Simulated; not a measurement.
# CH3BO (Borane carbonyl): B3LYP/6-31G(d) (spherical functions)

Aim: the vertical singlet–triplet gap of CH3BO (Borane carbonyl) at B3LYP/6-31G* (spherical functions), from 2 runs. 

Program for the calculation: unnamed code.

55 further runs of the same task are left out: 1 that didn't finish, 54 set aside as unsound or not needed.

## (1) Starting point

The species is CH3BO (6 atoms), meant as a singlet with charge 0. SMILES: `[BH3-]C#[O+]`. Geometry: relaxed at PBE0-D4/def2-TZVP.

Bond lengths: B1–C2 1.512 Å, C2–O3 1.127 Å, B1–H4 1.209 Å, B1–H5 1.209 Å, B1–H6 1.209 Å. Angles: B1–C2–O3 179.9°, C2–B1–H4 104.6°, C2–B1–H5 104.5°, C2–B1–H6 104.5°, H4–B1–H5 113.9°, H4–B1–H6 113.9°, H5–B1–H6 113.9°.

## (2) A single-point energy at B3LYP/6-31G(d) (spherical functions)

molecule.yaml reads:

```yaml
crystal:
  periodic: [false, false, false]
  atoms:
    - {symbol: B, position_ang: [-0.275160, 0.419730, -0.199910]}
    - {symbol: C, position_ang: [0.494180, -0.755680, 0.359250]}
    - {symbol: O, position_ang: [1.068320, -1.631140, 0.776320]}
    - {symbol: H, position_ang: [-1.437140, 0.121710, -0.050320]}
    - {symbol: H, position_ang: [0.069540, 0.485120, -1.356800]}
    - {symbol: H, position_ang: [0.080260, 1.360240, 0.471460]}
basis:
  gaussian:
    orbitals: 6-31G_st_-spherical.json
hamiltonian:
  xc: {name: B3LYP}
output:
  orbitals: {seedname: orbitals}
accuracy: high
```

The basis set 6-31G* is read from a file made from the Basis Set Exchange's data (not shown).

Launch:

```console
$ dft run molecule.yaml --threads 1 --pin off --max-ram 3480MiB --events-out events.jsonl --progress --plain --runs-dir runs
```

What it wrote:

```text
Warning: RAYON_NUM_THREADS=1 ignored (pool sized by the plan → 1); use --threads N
Functional definition: B3LYP
  name "B3LYP"
  parameter a0 = 0.2
  parameter ax = 0.72
  parameter ac = 0.81
  exchange = (1 - a0 - ax)*slater_x + ax*b88_x + a0*exact_x
  correlation = (1 - ac)*vwn_rpa_c + ac*lyp_c
1065 factors; integrals over basis functions are off by at most 3.4e-9 eV
mean field evaluation 1: about -3806.1915 eV, gradient 3.3e1 eV
mean field evaluation 2: about -3804.5026 eV, gradient 4.8e1 eV
mean field evaluation 4: about -3808.7144 eV, gradient 1.8e0 eV
mean field evaluation 8: about -3808.7203 eV, gradient 1.1e-1 eV
mean field evaluation 16: about -3808.7203 eV, gradient 1.9e-7 eV
mean field -3808.72028904 eV, -139.9678889789 hartree, gradient 2.5e-8 eV, S^2 0.000000; 0 other end points of the search recorded, 0 dependent functions left out
reference -3808.72031789 eV, -139.9678900390 hartree; 11, 11 occupied and 37, 37 virtual orbitals, 1065 factors
Total energy: -3808.72031789 eV, -139.9678900390 hartree
```

Wall time 2.2 s (1 thread of Arm Neoverse V1, shared host); peak memory 0.12 GiB.

## (3) The triplet at the same level

Edit molecule.yaml of step 2 so:

```diff
@@ -1 +1,4 @@
+basis:
+  gaussian:
+    orbitals: 6-31G_st_-spherical.json
 crystal:
@@ -9,9 +12,9 @@
     - {symbol: H, position_ang: [0.080260, 1.360240, 0.471460]}
-basis:
-  gaussian:
-    orbitals: 6-31G_st_-spherical.json
+total_charge: 0
+magnetization:
+  spin_polarized: true
+  initial_magnetization: 2
 hamiltonian:
   xc: {name: B3LYP}
-output:
-  orbitals: {seedname: orbitals}
 accuracy: high
+output: {orbitals: {seedname: orbitals}}
```

The basis set 6-31G* is read from a file made from the Basis Set Exchange's data (not shown).

Launch:

```console
$ dft run molecule.yaml --threads 1 --pin off --max-ram 3480MiB --events-out events.jsonl --progress --plain --runs-dir runs
```

What it wrote:

```text
Warning: RAYON_NUM_THREADS=1 ignored (pool sized by the plan → 1); use --threads N
[... 7 set-up lines as earlier in the session ...]
1064 factors; integrals over basis functions are off by at most 3.4e-9 eV
mean field evaluation 1: about -3799.2619 eV, gradient 2.4e1 eV
mean field evaluation 2: about -3789.5305 eV, gradient 4.9e1 eV
mean field evaluation 4: about -3801.7736 eV, gradient 3.2e0 eV
mean field evaluation 8: about -3802.0254 eV, gradient 7.1e-1 eV
mean field evaluation 16: about -3802.2224 eV, gradient 1.0e0 eV
mean field evaluation 32: about -3802.3468 eV, gradient 3.5e-3 eV
mean field evaluation 64: about -3802.3016 eV, gradient 2.1e0 eV
mean field evaluation 96: about -3801.9542 eV, gradient 3.4e0 eV
mean field -3802.34704702 eV, -139.7336766547 hartree, gradient 4.9e-8 eV, S^2 2.006807; 8 other end points of the search recorded, 0 dependent functions left out
reference -3802.34707620 eV, -139.7336777267 hartree; 12, 10 occupied and 36, 38 virtual orbitals, 1064 factors
Total energy: -3802.34707620 eV, -139.7336777267 hartree
```

Wall time 42 s (1 thread of Arm Neoverse V1, shared host); peak memory 0.17 GiB.

## (4) Summary of results

At B3LYP/6-31G* (spherical functions):

```
                                        quantity          value
                           singlet: total energy  -139.96789 Eh
                            singlet: HOMO energy       -9.18 eV
                            singlet: LUMO energy       -1.41 eV
                          singlet: HOMO–LUMO gap        7.77 eV
                           triplet: total energy  -139.73368 Eh
     triplet: HOMO energy (highest over α and β)       -2.83 eV
                                   triplet: ⟨S²⟩          2.007
vertical energy of the triplet above the singlet       6.373 eV
```

In words: At this shape the triplet lies 6.37 eV (147 kcal/mol) above the singlet.
